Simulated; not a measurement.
H₅OSi₂ (`O[SiH2][SiH2]`) radical. Charge 0, multiplicity 2.

```xyz
8

O     1.674    0.462   -0.871
Si    0.363    0.733    0.096
Si   -0.751   -1.251    0.627
H     1.518    0.100   -1.744
H     0.890    1.343    1.341
H    -0.576    1.699   -0.551
H    -1.824   -1.093    1.649
H    -1.295   -1.993   -0.547
```

(1) What are the harmonic wavenumbers in cm⁻¹ at PBE0-D4/def2-TZVP (finite differences of forces, unscaled)? (Best estimate.)

(2) Is this a minimum?

(3) Give the ideal-gas thermochemistry at 298.15 K and 1 bar (rigid rotor, harmonic oscillator; point group C1, symmetry number 1).

## Answers

(1) Computed: 66, 161, 193, 374, 415, 487, 574, 716, 830, 857, 897, 919, 947, 2170, 2190, 2213, 2241, 3926.

(2) Yes, all 18 modes are real.

(3) Zero-point energy 120.7 kJ/mol; H(298) − E = 139.6 kJ/mol; entropy 328.7 J/(mol·K), of which translation 163.1, rotation 104.7, vibration 55.2, electronic 5.8; G(298) − E = 41.6 kJ/mol. Modes under 100 cm⁻¹ are hindered rotations or soft bends, so the harmonic entropy is rough.

Wall-clock times of runs on this molecule (8 atoms): PBE0-D4/def2-TZVP relaxation, 38 s; PBE0-D4/def2-TZVP vibrational analysis, 1.8 min. They ran on 2 threads (processor not recorded). The program was a development build.
